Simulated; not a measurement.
Results of HSE06 (plane waves, PAW) for rock-salt YN.

Numerical settings: plane-wave cutoff 520 eV, 10×10×10 k mesh, scalar-relativistic PAW data made under PBE.

Cell (relaxed at this level):

```cif
data_NY
_chemical_formula_sum 'Y1 N1'
_space_group_name_H-M_alt 'P 1'
_space_group_IT_number 1
_cell_length_a 3.45188
_cell_length_b 3.45188
_cell_length_c 3.45188
_cell_angle_alpha 60.000
_cell_angle_beta 60.000
_cell_angle_gamma 60.000
loop_
_space_group_symop_operation_xyz
  'x, y, z'
loop_
_atom_site_label
_atom_site_type_symbol
_atom_site_fract_x
_atom_site_fract_y
_atom_site_fract_z
_atom_site_occupancy
Y1 Y 0.00000 0.00000 0.00000 1
N1 N 0.50000 0.50000 0.50000 1
```

Question: Give the computed elastic constant C12, polycrystal shear modulus (Hill average), elastic constant C11, Poisson ratio and elastic constant C44.

Answer: 
* **elastic constant C12**: 90.4 GPa
* **polycrystal shear modulus (Hill average)**: 131 GPa
* **elastic constant C11**: 335 GPa
* **Poisson ratio**: 0.197
* **elastic constant C44**: 136 GPa

Note: the run passed through a metallic state, so it can have ended on another state than the lowest.

Elastic constants are with the ions relaxed.

The computed numbers hold no vibrational or temperature effects.

The program is a code for electronic structure.
